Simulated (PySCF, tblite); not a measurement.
Complex of hydrogen bromide and methylamine

A gas-phase complex of hydrogen bromide and methylamine; neutral, singlet. The structure comes from a short search (6 tight-binding starts) and was relaxed by PBE0-D3(BJ)/def2-SVPD; another way of binding may lie lower. Frequencies by PBE0-D3(BJ)/def2-SVPD show no clear imaginary mode.

```
part              name  SMILES  atoms  charge  multiplicity
   1  hydrogen bromide      Br    1–2       0             1
   2       methylamine      CN    3–9       0             1
```

```xyz
9

Br    0.393   -0.084   -0.070
H    -1.275    0.399   -0.487
C    -2.155    1.993   -1.646
N    -2.345    0.796   -0.820
H    -3.111    2.404   -1.989
H    -1.530    1.723   -2.504
H    -1.615    2.739   -1.052
H    -2.803    0.038   -1.324
H    -2.876    0.982    0.029
```
Atom numbers follow the order of the file, from 1.

```csv
contact,kind (by geometry),distance (Å),angle (°)
H2···N4,shared proton,1.189,175
```

Deforming the relaxed parts to their shape here costs 24.1 kcal/mol, which the interaction energies leave out.

Interaction energies are complex less parts, with the parts frozen as they stand in it; counterpoise-corrected, in kcal/mol (PySCF).

How strongly do the parts interact, level by level?


```tsv
level	interaction	superposition error removed
wB97M-D3(BJ)/def2-TZVPD	-35.65	-0.41
PBE0-D3(BJ)/def2-TZVPD	-38.62	-0.41
```

What holds them together? Decompose the wB97M-D3(BJ)/def2-TZVPD energy: frozen parts, their antisymmetrised product, then relaxation.

electrostatic -65.7, Pauli repulsion +134.7, orbital relaxation -103.1, dispersion correction -2.0 kcal/mol, which sum to the value before the counterpoise correction; the Pauli term holds the exchange-correlation of the frozen density too. Of the attraction, 60 % is orbital relaxation, 38 % is electrostatic, 1 % is dispersion correction.

The parts were also relaxed and run alone, at the levels used for the complex: shieldings by PBE0/pcSseg-2.

Values alone: Br1–H2 bond (Å): 1.424; shielding of H2 (ppm): 30.82; shielding of N4 (ppm): 244.5; shielding of Br1 (ppm): 2589.3.

How do these values change when the complex forms?


```tsv
property	alone	in the complex	change
Br1–H2 bond (Å)	1.424	1.787	+0.363
shielding of H2 (ppm)	30.82	10.78	-20.04
shielding of N4 (ppm)	244.5	201.9	-42.6
shielding of Br1 (ppm)	2589.3	2818.6	+229.4
```

Density functionals tend to overstate the lengthening and the red shift of so strongly bound an X–H bond.

What are the binding energy from relaxed parts (wB97M-D3(BJ)/def2-TZVPD), and ΔH and ΔG of association at 298.15 K and 1 atm?

-11.59 kcal/mol, -8.12 with zero-point energy; ΔH -9.1 and ΔG 0.0 kcal/mol, from harmonic vibrations by PBE0-D3(BJ)/def2-SVPD with low modes damped.

Shieldings and excitations lack spin-orbit coupling, which matters at and next to atoms heavier than Zn.

Timing: on one thread of Arm Neoverse V1, PBE0/pcSseg-2 NMR shielding in PySCF, 25 s. The hosts were shared with other jobs, which can slow a run.
